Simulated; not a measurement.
H₃PS, SMILES PS: the interaction energy of a dimer with the counterpoise correction, run with an electronic-structure code, Python API.

The script, `dimer_h3ps.py`:
```python
import dft as az

config = {
    "basis": "def2-SVPD",
    "method": "mp2",
}

FIRST = [
    ("P", (-0.6181, -0.463, 0.3844)),
    ("S", (0.4007, 1.2057, -0.4317)),
    ("H", (0.3076, -1.4045, 0.2423)),
    ("H", (-1.2783, -0.7994, -0.8057)),
    ("H", (1.188, 1.4611, 0.6107)),
]
SECOND = [
    ("P", (-0.1877, -2.9969, -1.4895)),
    ("S", (-2.236, -2.8202, -2.0008)),
    ("H", (0.3754, -2.8001, -2.6759)),
    ("H", (-0.1526, -4.3941, -1.5989)),
    ("H", (-2.2836, -1.493, -2.09)),
]

def energy(atoms, ghosts=()):
    molecule = az.Crystal.molecule()
    for symbol, xyz in atoms:
        molecule = molecule.atom(symbol, xyz)
    calc = (
        molecule.calculation()
        .basis(gaussian=config["basis"])
        .correlation(config["method"])
    )
    deck = calc.input()
    if ghosts:
        deck = deck.set(az.key.basis.gaussian.ghost_atoms, [{"symbol": s, "position_ang": list(xyz)} for s, xyz in ghosts])
    return az.Session.from_dict(deck).plan().execute().report["free_energy_ev"]


def main() -> None:
    both = energy(FIRST + SECOND)
    alone = energy(FIRST) + energy(SECOND)
    ghosted = energy(FIRST, SECOND) + energy(SECOND, FIRST)
    print(f"dimer {both:.6f} eV")
    print(f"interaction, uncorrected   {(both - alone):8.3f} eV")
    print(f"interaction, counterpoise  {(both - ghosted):8.3f} eV")
    print(f"basis-set superposition    {(alone - ghosted):8.3f} eV")


if __name__ == "__main__":
    main()
```

How large is the interaction at this pose, and how much of it is basis-set superposition?

Uncorrected it is 0.383 eV, with the counterpoise correction 0.563 eV; the difference, 0.180 eV, is the superposition error. In this basis both values are repulsive.

The output:

```console
$ python dimer_h3ps.py
dimer -40275.628726 eV
interaction, uncorrected      0.383 eV
interaction, counterpoise     0.563 eV
basis-set superposition       0.180 eV
```

Caveats:
- Total energies depend on the basis set; only differences at equal settings carry meaning.
- The dimer is a generated trial pose of unrelaxed monomers, not a minimum, so the figure is no binding energy, and the basis set is small.
- Timing: 12 s on 1 thread of Arm Neoverse V1, on a shared host, peak memory 0.39 GiB.
